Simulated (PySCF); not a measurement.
1,1-difluoroprop-1-ene, C₃H₄F₂, SMILES CC=C(F)F, point group Cs.

Level: PBE0/pcSseg-1 in PySCF (density fitting, grid level 2); geometry and Hessian at that level, cubic constants and property derivatives from steps of ±0.6 along each species' dimensionless normal coordinates, second-order vibrational perturbation theory. The parent has the commonest isotopes.

Equilibrium geometry (Å):

```tsv
atom	x	y	z
C1	-0.2232	0.1155	-1.1527
C2	0.1771	0.4651	0.2403
C3	0.1942	-0.3840	1.2489
F4	-0.1378	-1.6606	1.1769
F5	0.5468	-0.0837	2.4843
H6	-1.0765	0.7222	-1.4797
H7	-0.5048	-0.9375	-1.2387
H8	0.5967	0.3055	-1.8560
H9	0.4817	1.4816	0.4760
```

**Question.** Give the equilibrium and ground-state rotational constants (MHz) of parent; ²H at 9; ²H at 6.

**Answer.** 
| species | Ae | Be | Ce | A0 | B0 | C0 | Δ0 (u Å²) | harmonic ZPE (cm⁻¹) |
| --- | --- | --- | --- | --- | --- | --- | --- | --- |
| parent | 10189 | 3749.5 | 2788.3 | 10134 | 3730.1 | 2771.7 | -3.022 | 14334 |
| ²H at 9 | 9584.5 | 3733 | 2732.2 | 9531.3 | 3712.9 | 2715.5 | -3.027 | 13626 |
| ²H at 6 | 10026 | 3536.7 | 2678.2 | 9972 | 3518.6 | 2662.1 | -4.471 | 13643 |

Δ0 = Ic − Ia − Ib from the ground-state constants.

**Question.** How is the parent's vibrational correction B0 − Be made up?

**Answer.** 
```json
{"axis": "a", "harmonic": "19.8", "Coriolis": "-25.1", "cubic": "-50.4", "total (MHz)": "-55.6"}
{"axis": "b", "harmonic": "4.91", "Coriolis": "-2.65", "cubic": "-21.7", "total (MHz)": "-19.4"}
{"axis": "c", "harmonic": "1.29", "Coriolis": "-1.29", "cubic": "-16.7", "total (MHz)": "-16.7"}
```

**Question.** And its quartic centrifugal distortion constants from the harmonic force field?

**Answer.** Asymmetric top, A reduction, Ir representation: ΔJ = 0.635 kHz, ΔJK = 5.37 kHz, ΔK = 3.73 kHz, δJ = 0.157 kHz, δK = 3.03 kHz.

A mode lies under 250 cm⁻¹, where this perturbation treatment is rough. Internal rotors are held in one well.

The PySCF run behind this (9 atoms in its input) took 24 min (wall time) on one thread of Intel Xeon Platinum 8488C, with a peak memory of 0.59 GiB. The host was shared, so the time is rough.
